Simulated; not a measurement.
Nudged elastic band run: C3H11N3

Input file:

```yaml
crystal:
  periodic: [false, false, false]
  atoms:
    - { symbol: C, position_ang: [-1.502307, -0.924691, -0.368655] }
    - { symbol: C, position_ang: [0.019111, -0.860116, -0.548174] }
    - { symbol: "N", position_ang: [0.468551, -1.104825, -1.9191] }
    - { symbol: "N", position_ang: [0.529051, 0.459863, -0.197347] }
    - { symbol: C, position_ang: [0.493109, 0.804089, 1.21327] }
    - { symbol: "N", position_ang: [1.194056, 2.0738, 1.370023] }
    - { symbol: H, position_ang: [-1.980829, -0.119473, -0.951097] }
    - { symbol: H, position_ang: [-1.805876, -0.811194, 0.684771] }
    - { symbol: H, position_ang: [-1.886057, -1.896104, -0.720588] }
    - { symbol: H, position_ang: [0.47626, -1.662163, 0.078168] }
    - { symbol: H, position_ang: [0.165636, -2.034897, -2.215471] }
    - { symbol: H, position_ang: [-0.013113, -0.442231, -2.534852] }
    - { symbol: H, position_ang: [1.504007, 0.501046, -0.502822] }
    - { symbol: H, position_ang: [1.009225, 0.056314, 1.860123] }
    - { symbol: H, position_ang: [-0.567554, 0.822511, 1.54086] }
    - { symbol: H, position_ang: [0.657484, 2.803203, 0.893559] }
    - { symbol: H, position_ang: [1.220247, 2.334468, 2.357532] }
basis:
  gaussian: { orbitals: cc-pVDZ }
hamiltonian:
  xc: b3lyp
  dispersion: d4
neb:
  order_check: false
  images: 9
  f_tol: 0.03
  max_iterations: 28
  final_atoms:
    - { symbol: C, position_ang: [-1.59462563, -0.94693931, -0.29601748] }
    - { symbol: C, position_ang: [-0.088848, -0.91811878, -0.55280542] }
    - { symbol: "N", position_ang: [0.16262279, -1.28112764, -1.94088433] }
    - { symbol: "N", position_ang: [0.46563781, 0.40805862, -0.23983487] }
    - { symbol: C, position_ang: [0.44500025, 0.79139404, 1.16537867] }
    - { symbol: "N", position_ang: [1.27015203, 1.98754102, 1.301226] }
    - { symbol: H, position_ang: [-2.08442988, -0.13001684, -0.85270642] }
    - { symbol: H, position_ang: [-1.83322138, -0.82160981, 0.7708886] }
    - { symbol: H, position_ang: [-2.00662023, -1.90751733, -0.63675644] }
    - { symbol: H, position_ang: [0.38626323, -1.70950327, 0.07069896] }
    - { symbol: H, position_ang: [1.17111006, -1.34840515, -2.09976206] }
    - { symbol: H, position_ang: [-0.15326292, -0.50555828, -2.5318114] }
    - { symbol: H, position_ang: [1.44993427, 0.4185777, -0.52102819] }
    - { symbol: H, position_ang: [0.87360116, 0.0123043, 1.83797046] }
    - { symbol: H, position_ang: [-0.61197768, 0.92749091, 1.47333347] }
    - { symbol: H, position_ang: [0.81091093, 2.75821215, 0.80896942] }
    - { symbol: H, position_ang: [1.31875419, 2.26481769, 2.28334105] }
  initial_path:
    images:
      - { positions_ang: [[-1.502307, -0.924691, -0.368655], [0.019111, -0.860116, -0.548174], [0.468551, -1.104825, -1.9191], [0.529051, 0.459863, -0.197347], [0.493109, 0.804089, 1.21327], [1.194056, 2.0738, 1.370023], [-1.980829, -0.119473, -0.951097], [-1.805876, -0.811194, 0.684771], [-1.886057, -1.896104, -0.720588], [0.47626, -1.662163, 0.078168], [0.165636, -2.034897, -2.215471], [-0.013113, -0.442231, -2.534852], [1.504007, 0.501046, -0.502822], [1.009225, 0.056314, 1.860123], [-0.567554, 0.822511, 1.54086], [0.657484, 2.803203, 0.893559], [1.220247, 2.334468, 2.357532]] }
      - { positions_ang: [[-1.50691227, -0.93989795, -0.36172463], [0.00257157, -0.85888441, -0.53976838], [0.43114567, -1.08453602, -1.9157805], [0.52664475, 0.46270211, -0.19944703], [0.49296132, 0.78604103, 1.20923348], [1.19773485, 2.05453012, 1.35314272], [-1.99931687, -0.13144909, -0.94314717], [-1.81080401, -0.81674841, 0.68761296], [-1.89492491, -1.89953722, -0.70639125], [0.46928285, -1.65575428, 0.08357881], [0.18583515, -2.01916337, -2.20959509], [0.08261529, -0.37615922, -2.48765621], [1.47469222, 0.50355754, -0.51113384], [1.00813308, 0.03644749, 1.84518608], [-0.55622495, 0.82313573, 1.56072954], [0.67916534, 2.77004269, 0.84645369], [1.1984019, 2.34527325, 2.32890684]] }
      - { positions_ang: [[-1.51151753, -0.9551049, -0.35479427], [-0.01396786, -0.85765282, -0.53136275], [0.39374035, -1.06424704, -1.91246101], [0.5242385, 0.46554122, -0.20154706], [0.49281363, 0.76799306, 1.20519696], [1.20141371, 2.03526023, 1.33626243], [-2.01780473, -0.14342517, -0.93519734], [-1.81573202, -0.82230283, 0.69045492], [-1.90379282, -1.90297044, -0.6921945], [0.4623057, -1.64934555, 0.08898962], [0.2060343, -2.00342974, -2.20371918], [0.17834357, -0.31008743, -2.44046043], [1.44537744, 0.50606909, -0.51944569], [1.00704117, 0.01658099, 1.83024916], [-0.54489589, 0.82376047, 1.58059908], [0.70084668, 2.73688237, 0.79934839], [1.1765568, 2.3560785, 2.30028168]] }
      - { positions_ang: [[-1.5161228, -0.97031185, -0.3478639], [-0.03050729, -0.85642123, -0.52295713], [0.35633502, -1.04395805, -1.90914151], [0.52183225, 0.46838033, -0.20364709], [0.49266595, 0.74994509, 1.20116044], [1.20509256, 2.01599035, 1.31938215], [-2.0362926, -0.15540126, -0.92724752], [-1.82066003, -0.82785724, 0.69329688], [-1.91266073, -1.90640366, -0.67799775], [0.45532856, -1.64293683, 0.09440043], [0.22623345, -1.98769611, -2.19784327], [0.27407186, -0.24401565, -2.39326464], [1.41606266, 0.50858063, -0.52775753], [1.00594925, -0.00328552, 1.81531224], [-0.53356684, 0.8243852, 1.60046862], [0.72252803, 2.70372206, 0.75224308], [1.1547117, 2.36688374, 2.27165651]] }
      - { positions_ang: [[-1.52072806, -0.98551879, -0.34093353], [-0.04704672, -0.85518964, -0.51455151], [0.3189297, -1.02366907, -1.90582201], [0.519426, 0.47121943, -0.20574712], [0.49251826, 0.73189712, 1.19712391], [1.20877142, 1.99672046, 1.30250187], [-2.05478047, -0.16737734, -0.91929769], [-1.82558804, -0.83341166, 0.69613884], [-1.92152864, -1.90983688, -0.663801], [0.44835141, -1.63652811, 0.09981124], [0.2464326, -1.97196248, -2.19196736], [0.36980014, -0.17794386, -2.34606886], [1.38674789, 0.51109217, -0.53606938], [1.00485734, -0.02315202, 1.80037532], [-0.52223779, 0.82500994, 1.62033815], [0.74420937, 2.67056175, 0.70513777], [1.1328666, 2.37768899, 2.24303135]] }
      - { positions_ang: [[-1.52533333, -1.00072574, -0.33400317], [-0.06358615, -0.85395805, -0.50614588], [0.28152437, -1.00338009, -1.90250252], [0.51701975, 0.47405854, -0.20784716], [0.49237058, 0.71384915, 1.19308739], [1.21245027, 1.97745058, 1.28562158], [-2.07326834, -0.17935343, -0.91134786], [-1.83051605, -0.83896607, 0.6989808], [-1.93039654, -1.9132701, -0.64960425], [0.44137426, -1.63011938, 0.10522205], [0.26663174, -1.95622885, -2.18609145], [0.46552843, -0.11187208, -2.29887307], [1.35743311, 0.51360371, -0.54438122], [1.00376542, -0.04301853, 1.7854384], [-0.51090874, 0.82563467, 1.64020769], [0.76589071, 2.63740143, 0.65803247], [1.1110215, 2.38849424, 2.21440619]] }
      - { positions_ang: [[-1.53919179, -0.98996846, -0.32640603], [-0.06863852, -0.8667902, -0.51547779], [0.25774406, -1.0589296, -1.91017888], [0.50674336, 0.46085856, -0.2142447], [0.48289651, 0.72935813, 1.18754565], [1.22399062, 1.97946867, 1.28874247], [-2.07550064, -0.16948611, -0.89961957], [-1.83105712, -0.83549482, 0.71336236], [-1.94564128, -1.91211954, -0.64703469], [0.43035206, -1.64599616, 0.09831743], [0.44752741, -1.83466411, -2.16882557], [0.34177016, -0.19060932, -2.34546074], [1.37593334, 0.49459851, -0.53971062], [0.97773257, -0.03195397, 1.79594482], [-0.53112252, 0.84600592, 1.60683285], [0.77489475, 2.66156358, 0.68821986], [1.15256804, 2.36375893, 2.22819316]] }
      - { positions_ang: [[-1.55305025, -0.97921117, -0.31880889], [-0.07369089, -0.87962234, -0.5248097], [0.23396374, -1.11447911, -1.91785524], [0.49646697, 0.44765857, -0.22064224], [0.47342245, 0.74486711, 1.1820039], [1.23553097, 1.98148675, 1.29186335], [-2.07773295, -0.15961879, -0.88789128], [-1.83159818, -0.83202357, 0.72774392], [-1.96088602, -1.91096899, -0.64446513], [0.41932985, -1.66187294, 0.09141281], [0.62842307, -1.71309937, -2.1515597], [0.21801189, -0.26934656, -2.3920484], [1.39443357, 0.47559331, -0.53504001], [0.95169972, -0.0208894, 1.80645123], [-0.55133631, 0.86637716, 1.573458], [0.7838988, 2.68572572, 0.71840725], [1.19411458, 2.33902362, 2.24198013]] }
      - { positions_ang: [[-1.56690871, -0.96845389, -0.31121176], [-0.07874326, -0.89245449, -0.5341416], [0.21018342, -1.17002862, -1.92553161], [0.48619058, 0.43445859, -0.22703978], [0.46394838, 0.76037608, 1.17646216], [1.24707133, 1.98350484, 1.29498423], [-2.07996526, -0.14975148, -0.87616299], [-1.83213925, -0.82855232, 0.74212548], [-1.97613076, -1.90981843, -0.64189557], [0.40830765, -1.67774971, 0.08450819], [0.80931873, -1.59153463, -2.13429382], [0.09425362, -0.3480838, -2.43863607], [1.41293381, 0.4565881, -0.5303694], [0.92566686, -0.00982483, 1.81695764], [-0.5715501, 0.88674841, 1.54008316], [0.79290284, 2.70988787, 0.74859464], [1.23566112, 2.31428831, 2.25576711]] }
      - { positions_ang: [[-1.58076717, -0.9576966, -0.30361462], [-0.08379563, -0.90528664, -0.54347351], [0.18640311, -1.22557813, -1.93320797], [0.47591419, 0.4212586, -0.23343732], [0.45447432, 0.77588506, 1.17092041], [1.25861168, 1.98552293, 1.29810511], [-2.08219757, -0.13988416, -0.86443471], [-1.83268032, -0.82508106, 0.75650704], [-1.99137549, -1.90866788, -0.639326], [0.39728544, -1.69362649, 0.07760358], [0.9902144, -1.46996989, -2.11702794], [-0.02950465, -0.42682104, -2.48522374], [1.43143404, 0.4375829, -0.5256988], [0.89963401, 0.00123973, 1.82746405], [-0.59176389, 0.90711966, 1.50670831], [0.80190688, 2.73405001, 0.77878203], [1.27720766, 2.289553, 2.26955408]] }
      - { positions_ang: [[-1.59462563, -0.94693931, -0.29601748], [-0.088848, -0.91811878, -0.55280542], [0.16262279, -1.28112764, -1.94088433], [0.46563781, 0.40805862, -0.23983487], [0.44500025, 0.79139404, 1.16537867], [1.27015203, 1.98754102, 1.301226], [-2.08442988, -0.13001684, -0.85270642], [-1.83322138, -0.82160981, 0.7708886], [-2.00662023, -1.90751733, -0.63675644], [0.38626323, -1.70950327, 0.07069896], [1.17111006, -1.34840515, -2.09976206], [-0.15326292, -0.50555828, -2.5318114], [1.44993427, 0.4185777, -0.52102819], [0.87360116, 0.0123043, 1.83797046], [-0.61197768, 0.92749091, 1.47333347], [0.81091093, 2.75821215, 0.80896942], [1.31875419, 2.26481769, 2.28334105]] }
```

Run as:

```bash
$ dft run input.yaml --threads 2 --pin off --max-ram 3072MiB --backend cpu --events-out ev --progress --plain --runs-dir out
```

Output, in part (warnings, iteration lines, the closing report on the highest movable image, with atoms numbered from 0):

```
NEB end point (image 0): max|allowed force component| = 1.274e-2 eV/Å (the criterion of neb.relax_end_points is 1.000e-2)
NEB end point (image 10): max|allowed force component| = 5.680e-3 eV/Å (the criterion of neb.relax_end_points is 1.000e-2)
NEB iter   1: max|band force component| = 2.151e1 eV/Å  barrier→ = 3.3601 eV  barrier← = 3.3652 eV  Δτ_max = 0.1992 Å  (286 SCF iters)
NEB iter   2: max|band force component| = 2.150e0 eV/Å  barrier→ = 0.4777 eV  barrier← = 0.4828 eV  Δτ_max = 0.1986 Å  (251 SCF iters)
NEB iter   3: max|band force component| = 1.257e0 eV/Å  barrier→ = 0.3316 eV  barrier← = 0.3367 eV  Δτ_max = 0.1942 Å  (250 SCF iters)
NEB iter   4: max|band force component| = 1.061e0 eV/Å  barrier→ = 0.2816 eV  barrier← = 0.2867 eV  Δτ_max = 0.1342 Å  (250 SCF iters)
NEB iter   5: max|band force component| = 3.479e-1 eV/Å  barrier→ = 0.2570 eV  barrier← = 0.2620 eV  CI = image 5  Δτ_max = 0.0699 Å  (254 SCF iters)
NEB iter   6: max|band force component| = 1.249e-1 eV/Å  barrier→ = 0.2463 eV  barrier← = 0.2514 eV  CI = image 5  Δτ_max = 0.0555 Å  (257 SCF iters)
NEB iter   7: max|band force component| = 1.255e-1 eV/Å  barrier→ = 0.2419 eV  barrier← = 0.2470 eV  CI = image 5  Δτ_max = 0.0278 Å  (253 SCF iters)
NEB iter   8: max|band force component| = 7.032e-2 eV/Å  barrier→ = 0.2403 eV  barrier← = 0.2454 eV  CI = image 5  Δτ_max = 0.0277 Å  (261 SCF iters)
NEB iter   9: max|band force component| = 5.789e-2 eV/Å  barrier→ = 0.2390 eV  barrier← = 0.2441 eV  CI = image 5  Δτ_max = 0.0277 Å  (261 SCF iters)
NEB iter  10: max|band force component| = 4.259e-2 eV/Å  barrier→ = 0.2380 eV  barrier← = 0.2430 eV  CI = image 5  Δτ_max = 0.0556 Å  (254 SCF iters)
NEB iter  11: max|band force component| = 4.323e-2 eV/Å  barrier→ = 0.2364 eV  barrier← = 0.2415 eV  CI = image 5  Δτ_max = 0.0277 Å  (253 SCF iters)
NEB iter  12: max|band force component| = 2.694e-2 eV/Å  barrier→ = 0.2359 eV  barrier← = 0.2410 eV  CI = image 5  Δτ_max = 0.0000 Å  (492 SCF iters)
Total energy: -7760.69588978 eV, -285.2003135607 hartree
Atom 0 at    -1.582673    -0.891570    -0.334643 Å, force    -0.000210     0.003923    -0.012816 eV/Å
Atom 1 at    -0.067185    -0.847487    -0.570642 Å, force     0.001444     0.002355     0.013133 eV/Å
Atom 2 at     0.273568    -1.140675    -1.929606 Å, force    -0.003256    -0.001641     0.015665 eV/Å
Atom 3 at     0.459176     0.478154    -0.206430 Å, force    -0.006464     0.011838     0.004483 eV/Å
Atom 4 at     0.496185     0.785059     1.213114 Å, force     0.003103    -0.002429    -0.006764 eV/Å
Atom 5 at     1.236762     2.033461     1.372549 Å, force     0.004216    -0.000554     0.002268 eV/Å
Atom 6 at    -2.071098    -0.106581    -0.936366 Å, force    -0.000334    -0.001870     0.000058 eV/Å
Atom 7 at    -1.847777    -0.720720     0.720958 Å, force     0.003524     0.001510     0.000375 eV/Å
Atom 8 at    -1.978294    -1.872069    -0.638844 Å, force    -0.003420    -0.003800     0.000675 eV/Å
Atom 9 at     0.401068    -1.647604     0.048088 Å, force    -0.001530    -0.002320     0.000664 eV/Å
Atom 10 at     0.895958    -1.895056    -2.163422 Å, force     0.002550     0.002658    -0.009384 eV/Å
Atom 11 at    -0.127299    -0.594695    -2.677781 Å, force    -0.000025    -0.003165    -0.005041 eV/Å
Atom 12 at     1.417531     0.530145    -0.557667 Å, force     0.004683    -0.002243    -0.002823 eV/Å
Atom 13 at     1.020994     0.007749     1.818521 Å, force     0.002052    -0.000004    -0.000407 eV/Å
Atom 14 at    -0.547100     0.822168     1.590356 Å, force    -0.002251    -0.001516     0.002104 eV/Å
Atom 15 at     0.702867     2.784963     0.928252 Å, force    -0.003265    -0.001045    -0.002304 eV/Å
Atom 16 at     1.298318     2.274359     2.363763 Å, force    -0.000818    -0.001697     0.000114 eV/Å
Dipole moment:    -0.045926    -0.084090     0.049872 e Å
```

The run converged. A vibrational analysis at the climbing image gives one clearly imaginary mode, 687i cm⁻¹: a first-order saddle point.

Final band (atoms are numbered from 1 in the order of the input):

```csv
image,path coordinate (Å),energy (eV),height of N3 over the plane of its neighbours (Å)
0,0.00,0.000,0.41
1,0.22,0.004,0.40
2,0.44,0.018,0.39
3,0.66,0.055,0.35
4,0.88,0.149,0.22
5,1.10,0.236,0.01
6,1.30,0.156,-0.20
7,1.50,0.052,-0.33
8,1.71,0.007,-0.39
9,1.91,-0.004,-0.41
10,2.11,-0.005,-0.41
```

Run time: 7.6 min on 2 threads of AMD EPYC 7B13 (Zen 3), with other jobs on the host, peak memory 0.41 GiB.
